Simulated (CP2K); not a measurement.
# SiCl2 (SMILES Cl[Si]Cl): a chain of runs

Aim: a structure relaxation (GFN2-xTB), then vibrational wavenumbers of SiCl2. 

The calculation is run with CP2K 2026.2.

1 further run of the same task is left out (it didn't finish).

## Step 1: Starting point

SiCl2 has 3 atoms, charge 0, and is taken as a singlet. SMILES: `Cl[Si]Cl`. All atoms were displaced at random from a relaxed shape. The run starts from this shape.

Bond lengths: Cl1–Si2 2.097 Å, Si2–Cl3 2.041 Å. Angles: Cl1–Si2–Cl3 100.1°.

## Step 2: A geometry optimisation at GFN2-xTB (run 1)

mol.inp

```
&GLOBAL
 PROJECT_NAME mol
 RUN_TYPE GEO_OPT
 PRINT_LEVEL LOW
&END GLOBAL
&MOTION
 &GEO_OPT
  OPTIMIZER BFGS
  MAX_ITER 100
  MAX_FORCE 1.0E-04
  RMS_FORCE 6.7E-05
 &END GEO_OPT
 &PRINT
  &TRAJECTORY
   &EACH
    GEO_OPT 1
   &END EACH
  &END TRAJECTORY
  &FORCES ON
   &EACH
    GEO_OPT 1
   &END EACH
  &END FORCES
  &RESTART OFF
  &END RESTART
  &RESTART_HISTORY OFF
  &END RESTART_HISTORY
 &END PRINT
&END MOTION
&FORCE_EVAL
 METHOD QS
 &DFT
  &QS
   METHOD XTB
   EPS_DEFAULT 1.0E-10
   &XTB
    GFN_TYPE TBLITE
    &TBLITE
     METHOD GFN2
    &END TBLITE
    CHECK_ATOMIC_CHARGES F
   &END XTB
  &END QS
  &POISSON
   PERIODIC NONE
   POISSON_SOLVER ANALYTIC
  &END POISSON
  &SCF
   SCF_GUESS ATOMIC
   EPS_SCF 1.0E-07
   MAX_SCF 150
   ADDED_MOS 8
   &DIAGONALIZATION
    ALGORITHM STANDARD
   &END DIAGONALIZATION
   &MIXING
    METHOD DIRECT_P_MIXING
    ALPHA 0.4
   &END MIXING
   &SMEAR ON
    METHOD FERMI_DIRAC
    ELECTRONIC_TEMPERATURE [K] 300
   &END SMEAR
  &END SCF
  &PRINT
   &MOMENTS
    PERIODIC F
    REFERENCE COM
    MAX_MOMENT 1
   &END MOMENTS
   &MULLIKEN OFF
   &END MULLIKEN
   &HIRSHFELD OFF
   &END HIRSHFELD
  &END PRINT
 &END DFT
 &SUBSYS
  &CELL
   ABC 9.3 11.2 8.7
   PERIODIC NONE
  &END CELL
  &COORD
   Cl     0.335049     1.596403     0.308193
   Si    -0.760669    -0.037451    -0.417171
   Cl     0.491961    -1.565897     0.094065
  &END COORD
  &TOPOLOGY
   &CENTER_COORDINATES
   &END CENTER_COORDINATES
  &END TOPOLOGY
 &END SUBSYS
&END FORCE_EVAL
```

Run with:

```bash
OMP_NUM_THREADS=1 cp2k.psmp mol.inp > mol.out
```

Standard output (excerpt; [...] marks lines left out):

```text
CP2K| version string:                                       CP2K version 2026.2
[...]
 GLOBAL| Method name                                                        CP2K
[...]
 GLOBAL| Run type                                                        GEO_OPT
[...]
                             - Atoms:                                          3
[...]
                             - Spherical basis functions:                     27
[...]
 Number of electrons:                                                         18
[...]
  *** SCF run converged in    25 steps ***
[...]
 ENERGY| Total FORCE_EVAL ( QS ) energy [hartree]            -10.875392449548510
[...]
 OPT| Step number                                                              0
[...]
 OPT| Total energy [hartree]                                      -10.8753924495
[...]
 OPT| Step number                                                              4
[...]
 OPT| Total energy [hartree]                                      -10.8757615720
[...]
 OPT| Step number                                                              5
[...]
 OPT| Total energy [hartree]                                      -10.8757616865
[...]
 ***                    GEOMETRY OPTIMIZATION COMPLETED                      ***
[...]
  *** SCF run converged in     1 steps ***
[...]
  Fermi energy:                                                -0.31278251103073
[...]
 TB_DIPOLE| Moment [Debye]         -2.62495292      -0.05236634      -1.37612646
 TB_DIPOLE| Derivative [a.u.]       0.00000000       0.00000000       0.00000000
 ENERGY| Total FORCE_EVAL ( QS ) energy [hartree]            -10.875761686532680
[...]
```

Run time: 0.71 s. Hardware: 1 thread of Arm Neoverse N1, shared host; peak memory 0.14 GiB.

Steps, from the record of the run:

```csv
step,energy from the first frame kept (eV),largest force (eV/Å)
1,0.0000,0.2596
2,-0.0032,0.0543
3,-0.0033,0.0215
4,-0.0033,0.0083
5,-0.0033,0.0005
6,-0.0033,0.0005
```

After the run. Bond lengths: Cl1–Si2 2.052 Å, Si2–Cl3 2.052 Å. Angles: Cl1–Si2–Cl3 101.1°.

## Step 3: The harmonic vibrations at GFN2-xTB (run 2)

molecule.xyz

```xyz
3

Cl     5.106105     7.168770     4.704576
Si     4.036514     5.567181     3.995881
Cl     5.276784     4.011345     4.498096
```

run.py

```python
import numpy as np
from ase.io import read
from ase.calculators.cp2k import CP2K
from ase.vibrations import Vibrations
from ase.thermochemistry import IdealGasThermo

atoms = read("molecule.xyz")
atoms.set_cell([9.2, 11.2, 8.7])
atoms.center()
cp2k_input = """
&FORCE_EVAL
    METHOD QUICKSTEP
    &DFT
        &QS
            METHOD XTB
            EPS_DEFAULT 1.0E-10
            &XTB
                GFN_TYPE TBLITE
                &TBLITE
                    METHOD GFN2
                &END TBLITE
                CHECK_ATOMIC_CHARGES F
            &END XTB
        &END QS
        &POISSON
            PERIODIC NONE
            POISSON_SOLVER ANALYTIC
        &END POISSON
        &SCF
            SCF_GUESS ATOMIC
            EPS_SCF 1.0E-08
            MAX_SCF 150
            ADDED_MOS 8
            &DIAGONALIZATION
                ALGORITHM STANDARD
            &END DIAGONALIZATION
            &MIXING
                METHOD DIRECT_P_MIXING
                ALPHA 0.4
            &END MIXING
            &SMEAR ON
                METHOD FERMI_DIRAC
                ELECTRONIC_TEMPERATURE [K] 300
            &END SMEAR
        &END SCF
        &PRINT
            &MOMENTS
                PERIODIC F
                REFERENCE COM
                MAX_MOMENT 1
            &END MOMENTS
            &MULLIKEN OFF
            &END MULLIKEN
            &HIRSHFELD OFF
            &END HIRSHFELD
        &END PRINT
    &END DFT
    &SUBSYS
    &END SUBSYS
&END FORCE_EVAL
"""
calculator = CP2K(command="cp2k.psmp -s", label="run", inp=cp2k_input, basis_set=None, basis_set_file=None, potential_file=None, pseudo_potential=None, xc=None, cutoff=None, max_scf=None, charge=None, uks=False,
            force_eval_method=None, print_level="LOW", poisson_solver=None, stress_tensor=False)
atoms.calc = calculator
energy = atoms.get_potential_energy()
print(f"energy {energy:.6f} eV")
vib = Vibrations(atoms, delta=0.02)
vib.run()
vib.summary()
modes = vib.get_energies()[-3:]
thermo = IdealGasThermo(vib_energies=modes, potentialenergy=energy, atoms=atoms, geometry="nonlinear", symmetrynumber=2, spin=0, ignore_imag_modes=True)
thermo.get_gibbs_energy(temperature=298.15, pressure=101325.0)
```

Run with:

```bash
OMP_NUM_THREADS=1 python run.py
```

Standard output:

```text
energy -295.944526 eV
---------------------
  #    meV     cm^-1
---------------------
  0    0.7i      5.7i
  1    0.5i      4.1i
  2    0.2i      1.7i
  3    0.0i      0.0i
  4    0.0       0.1
  5    0.0       0.3
  6   22.2     178.9
  7   52.4     422.5
  8   55.4     446.5
---------------------
Zero-point energy: 0.065 eV
Enthalpy components at T = 298.15 K:
===============================
Enthalpy components at T = 298.15 K:
===============================
E_pot               -295.945 eV
E_ZPE                  0.065 eV
Cv_trans (0->T)        0.039 eV
Cv_rot (0->T)          0.039 eV
Cv_vib (0->T)          0.031 eV
-------------------------------
U                   -295.771 eV
===============================
(C_v -> C_p)           0.026 eV
-------------------------------
H                   -295.746 eV
===============================

Entropy components at T = 298.15 K and P = 101325.0 Pa:
=================================================
{"":15s}{"S":13s}     {"T*S:13s}
S_trans (1 bar)    0.0017222 eV/K        0.513 eV
S_rot              0.0010495 eV/K        0.313 eV
S_elec             0.0000000 eV/K        0.000 eV
S_vib              0.0001748 eV/K        0.052 eV
S (1 bar -> P)    -0.0000011 eV/K       -0.000 eV
-------------------------------------------------
S                  0.0029452 eV/K        0.878 eV
=================================================

Free energy components at T = 298.15 K and P = 101325.0 Pa:
=======================
    H       -295.746 eV
 -T*S         -0.878 eV
-----------------------
    G       -296.624 eV
=======================
```

run.out (excerpt; [...] marks lines left out):

```text
CP2K| version string:                                       CP2K version 2026.2
[...]
 GLOBAL| Method name                                                        CP2K
[...]
 GLOBAL| Run type                                                   ENERGY_FORCE
[...]
 *** WARNING in qs_kind_types.F:2330 :: Information provided in the input ***
 *** file regarding BASIS for KIND <Cl> will be ignored!                  ***
 *** WARNING in qs_kind_types.F:2330 :: Information provided in the input ***
 *** file regarding BASIS for KIND <Si> will be ignored!                  ***
[...]
                             - Atoms:                                          3
[...]
                             - Spherical basis functions:                     27
[...]
 Number of electrons:                                                         18
[...]
  *** SCF run converged in    23 steps ***
[...]
 ENERGY| Total FORCE_EVAL ( QS ) energy [hartree]            -10.875761686523935
[...]
  *** SCF run converged in    18 steps ***
[...]
  Fermi energy:                                                -0.31333264186145
[...]
 TB_DIPOLE| Moment [Debye]         -2.63215020      -0.09670128      -1.40713136
 TB_DIPOLE| Derivative [a.u.]       0.00000000       0.00000000       0.00000000
 ENERGY| Total FORCE_EVAL ( QS ) energy [hartree]            -10.875751580676621
[...]
```

Run time: 3.3 s. Hardware: 1 thread of Arm Neoverse N1, shared host; peak memory 0.14 GiB.

## Step 4: Results

```
                                                                  quantity             value
                                  run 1, GFN2-xTB: total energy at the end      -10.87576 Eh
                run 1, GFN2-xTB: dipole moment (from atomic charges alone)            2.96 D
                               run 2, GFN2-xTB: lowest harmonic wavenumber          179 cm⁻¹
                              run 2, GFN2-xTB: highest harmonic wavenumber          446 cm⁻¹
                                        run 2, GFN2-xTB: zero-point energy        6.3 kJ/mol
run 2, GFN2-xTB: ideal-gas entropy at 298.15 K (symmetry number 2 as used)  67.9 cal/(mol K)
```

What this shows: The dipole (run 1, GFN2-xTB) comes from point charges on the atoms alone, without atomic dipoles, so it is partial. The optimisation (run 1, GFN2-xTB) took 5 steps and changed the energy by -0.010 eV. All 3 modes (run 2, GFN2-xTB) are real, so the shape is a minimum at this level.
